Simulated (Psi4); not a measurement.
# C2H4O+ (SMILES CC=[O+]): UMP2.5/6-311+G(d) (density fitting for correlation)

Aim: the energy change on altering one bond length of C2H4O+ at UMP2.5/6-311+G* (density fitting for correlation), from 2 runs. 

The calculation is run with Psi4 1.11.

2 further runs of the same task are left out: 1 that didn't finish, 1 set aside as unsound or not needed.

## 1. The molecule

C2H4O+: 7 atoms, total charge +1, spin state doublet. SMILES: `CC=[O+]`. The shape is that of a GFN2-xTB optimisation.

Bond lengths: C1–C2 1.476 Å, C2–O3 1.166 Å, C1–H4 1.100 Å, C1–H5 1.100 Å, C1–H6 1.091 Å, C2–H7 1.147 Å. Angles: C1–C2–O3 136.5°, C1–C2–H7 105.2°, O3–C2–H7 118.3°, C2–C1–H4 106.8°, C2–C1–H5 107.0°, C2–C1–H6 116.0°, H4–C1–H5 109.3°, H4–C1–H6 108.6°, H5–C1–H6 108.9°.

## 2. The energy at UMP2.5/6-311+G(d) (density fitting for correlation)

Contents of c2h4o.xyz:

```xyz
7
C2H4O
C     -0.500060     0.331700    -0.214080
C      0.658440    -0.467950     0.228750
O      1.270460    -1.370400    -0.184280
H     -1.353240    -0.358300    -0.288720
H     -0.259290     0.721750    -1.213740
H     -0.780750     1.164160     0.432190
H      0.964440    -0.020960     1.239880
```

Contents of calc.py:

```python
import psi4

psi4.set_memory('1600 MB')
psi4.set_num_threads(1)
psi4.set_output_file('output.dat', False)

with open('c2h4o.xyz') as f:
    atoms = ''.join(f.readlines()[2:])
mol = psi4.geometry('1 2\n' + atoms + '')

psi4.set_options({
    'basis': '6-311+G*',
    'reference': 'uhf',
    'scf_type': 'direct',
    'freeze_core': True,
    'mp_type': 'df',
})

energy_value, wavefunction = psi4.energy('mp2.5', return_wfn=True)
print(f'total energy {energy_value:.8f} hartree = {energy_value * 27.211386:.5f} eV')
```

Run with:

```console
$ python calc.py
```

output.dat:

```text
[...]
  Running in c1 symmetry.
[...]
  Nuclear repulsion =   70.437649028098704
[...]
  Multiplicity = 2
[...]
  Nalpha       = 12
  Nbeta        = 11
[...]
    Number of basis functions: 78
[...]
   @DF-UHF iter   1:  -152.48125354519746   -2.54215e-01   5.06471e-03 ADIIS/DIIS
[...]
   @UHF iter  26:  -152.61107622408991   -8.44125e-12   6.51807e-09 DIIS
[...]
   @S^2 Observed:                7.853762483E-01
[...]
    Orbital Energies [Eh]
    ---------------------
    Alpha Occupied:
       1A    -21.011643     2A    -11.655784     3A    -11.500902
       4A     -1.862379     5A     -1.315830     6A     -1.137687
       7A     -1.078226     8A     -0.986841     9A     -0.971457
      10A     -0.841486    11A     -0.819764    12A     -0.765620
    Alpha Virtual:
      13A     -0.158034    14A     -0.099667    15A     -0.072429
      16A     -0.058745    17A     -0.056500    18A     -0.025595
      19A     -0.017368    20A     -0.008635    21A      0.019057
      22A      0.039797    23A      0.074748    24A      0.086155
      25A      0.114292    26A      0.145260    27A      0.148897
[...]
  @UHF Final Energy:  -152.61107622408991
   => Energetics <=
    Nuclear Repulsion Energy =             70.4376490280987042
    One-Electron Energy =                -339.5127398849666633
    Two-Electron Energy =                 116.4640146327780599
    Total Energy =                       -152.6110762240899135
  UHF NO Occupations:
  HONO-2 :   10  A 1.9931808
  HONO-1 :   11  A 1.9919033
[...]
 Multipole Moments:
 ------------------------------------------------------------------------------------
     Multipole            Electronic (a.u.)      Nuclear  (a.u.)        Total (a.u.)
 ------------------------------------------------------------------------------------
 L = 1.  Multiply by 2.5417464519 to convert [e a0] to [Debye]
 Dipole X            :          2.7467708           -3.1056905           -0.3589197
 Dipole Y            :         -2.5827801            3.2851467            0.7023666
 Dipole Z            :          0.1126411            0.3799025            0.4925436
 Magnitude           :                                                    0.9299147
[...]
	DF-SCS-MP2 Total Energy (a.u.)     :  -153.01973368868286
	DF-SOS-MP2 Total Energy (a.u.)     :  -153.01615490374064
	DF-SCS(N)-MP2 Total Energy (a.u.)  :  -152.79449647232005
[...]
	DF-MP2 Total Energy (a.u.)         :  -153.02689125856736
[...]
	DF-MP3 Total Energy (a.u.)         :  -153.05055299597424
[...]
```

The script printed:

```text
total energy -153.03872213 hartree = -4164.39574 eV
```

Wall time 7.8 s (1 thread of Intel Xeon Platinum 8488C (Sapphire Rapids), shared host); peak memory 0.26 GiB.

## 3. The distorted shape, same level

Contents of c2h4o.py:

```python
import psi4

psi4.set_memory('1600 MB')
psi4.set_num_threads(1)
psi4.set_output_file('c2h4o.out', False)

molecule = psi4.geometry("""
1 2
C
C 1 1.47569
O 2 1.16601 1 136.48251
H 1 1.5397 2 106.82248 3 61.71753
H 1 1.099741 2 107.04312 3 -55.28303
H 1 1.090615 5 108.92153 2 126.10021
H 2 1.147092 3 118.28212 1 179.81346
""")

psi4.set_options({
    'basis': '6-311+G*',
    'reference': 'uhf',
    'scf_type': 'direct',
    'freeze_core': True,
    'mp_type': 'df',
})

energy_value = psi4.energy("mp2.5", molecule=molecule)
print('E =', round(energy_value, 9))
```

Run with:

```console
$ python c2h4o.py
```

c2h4o.out:

```text
[...]
  Running in c1 symmetry.
[...]
  Nuclear repulsion =   69.154441817969811
[...]
  Multiplicity = 2
[...]
  Nalpha       = 12
  Nbeta        = 11
[...]
    Number of basis functions: 78
[...]
   @DF-UHF iter   1:  -152.41110866227012   -3.87892e-01   4.98055e-03 DIIS/ADIIS
[...]
   @UHF iter  31:  -152.54667819158408   -8.89600e-12   7.39325e-09 DIIS
[...]
   @S^2 Observed:                7.871202548E-01
[...]
    Orbital Energies [Eh]
    ---------------------
    Alpha Occupied:
       1A    -21.005902     2A    -11.652396     3A    -11.531168
       4A     -1.858016     5A     -1.301235     6A     -1.128252
       7A     -1.073139     8A     -0.974573     9A     -0.963242
      10A     -0.840928    11A     -0.783483    12A     -0.705526
    Alpha Virtual:
      13A     -0.171594    14A     -0.097969    15A     -0.076677
      16A     -0.061816    17A     -0.057453    18A     -0.028057
      19A     -0.017604    20A     -0.005169    21A      0.003201
      22A      0.028565    23A      0.050164    24A      0.088036
      25A      0.106533    26A      0.136643    27A      0.149600
[...]
  @UHF Final Energy:  -152.54667819158408
   => Energetics <=
    Nuclear Repulsion Energy =             69.1544418179698113
    One-Electron Energy =                -337.0781549861885651
    Two-Electron Energy =                 115.3770349766346470
    Total Energy =                       -152.5466781915840784
  UHF NO Occupations:
  HONO-2 :   10  A 1.9930387
  HONO-1 :   11  A 1.9919502
[...]
 Multipole Moments:
 ------------------------------------------------------------------------------------
     Multipole            Electronic (a.u.)      Nuclear  (a.u.)        Total (a.u.)
 ------------------------------------------------------------------------------------
 L = 1.  Multiply by 2.5417464519 to convert [e a0] to [Debye]
 Dipole X            :          0.2387903           -0.3291332           -0.0903430
 Dipole Y            :         -1.0322586            1.7630798            0.7308212
 Dipole Z            :          3.6121871           -4.2127070           -0.6005198
 Magnitude           :                                                    0.9502029
[...]
	DF-SCS-MP2 Total Energy (a.u.)     :  -152.96297384310091
	DF-SOS-MP2 Total Energy (a.u.)     :  -152.95969618238007
	DF-SCS(N)-MP2 Total Energy (a.u.)  :  -152.73173308568258
[...]
	DF-MP2 Total Energy (a.u.)         :  -152.96952916454256
[...]
	DF-MP3 Total Energy (a.u.)         :  -152.99401169112286
[...]
```

The script printed:

```text
E = -152.981770428
```

Wall time 8.1 s (1 thread of Intel Xeon Platinum 8488C (Sapphire Rapids), shared host); peak memory 0.26 GiB.

## 4. What came out

At UMP2.5/6-311+G* (density fitting for correlation), 3 core orbitals frozen:

```
                                                                   quantity          value
                                                  first shape: total energy  -153.03872 Eh
    first shape: HOMO energy (Hartree–Fock orbitals) (highest over α and β)      -20.83 eV
     first shape: LUMO energy (Hartree–Fock orbitals) (lowest over α and β)       -6.78 eV
                   first shape: correlation energy (3 core orbitals frozen)     -427.6 mEh
                             first shape: ⟨S²⟩ of the reference determinant          0.785
                                              distorted shape: total energy  -152.98177 Eh
distorted shape: HOMO energy (Hartree–Fock orbitals) (highest over α and β)      -19.20 eV
 distorted shape: LUMO energy (Hartree–Fock orbitals) (lowest over α and β)       -6.70 eV
               distorted shape: correlation energy (3 core orbitals frozen)     -435.1 mEh
                         distorted shape: ⟨S²⟩ of the reference determinant          0.787
          energy change with the C1–H4 bond stretched from 1.100 to 1.540 Å       1.550 eV
```

With the C1–H4 bond stretched from 1.100 to 1.540 Å the energy rises by 1.55 eV (150 kJ/mol). The first shape isn't relaxed at this level, so the change isn't measured from a minimum.
